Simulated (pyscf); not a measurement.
Optimised with ωB97X-D3(BJ)/def2-SVP in PySCF.

**Question.** Estimate by transition-state theory (the high-pressure limit) the rate constant of HO–Si(OH)(OH)–O–C(F)(F)–F (SMILES O[Si](O)(O)OC(F)(F)F) → O=C(F)–F (SMILES O=C(F)F) + HO–Si(OH)(OH)–F (SMILES O[Si](O)(O)F) (singlet surface; C–F, O–Si broken, F–Si formed) at 1200 K, with ωB97M-D3(BJ)/def2-TZVP energies (ideal gas, 1 atm, RRHO with modes under 100 cm⁻¹ raised to 100, one conformer, R ln 2 for chiral ones without a mode under 150 cm⁻¹; no tunnelling).

**Answer.** The electronic barrier is 32.6 kcal/mol and the thermal terms add +7.7, so ΔG‡ = 40.3 kcal/mol. With k_BT/h = 2.50e+13 s⁻¹ and RT = 2.385 kcal/mol, k = 1.2e+06 s⁻¹, a half-life of 6.0e-07 s through this channel alone. Wigner's tunnelling factor for 294i cm⁻¹ would be 1.01. A shift of 1 kcal/mol in the barrier changes k by a factor 1.5. On the product side the descent ends in a complex, 4.8 kcal/mol under the separated species and 37.5 kcal/mol under the saddle at ωB97X-D3(BJ)/def2-TZVP. This is the saddle that the search found; another between the same sides may lie lower.
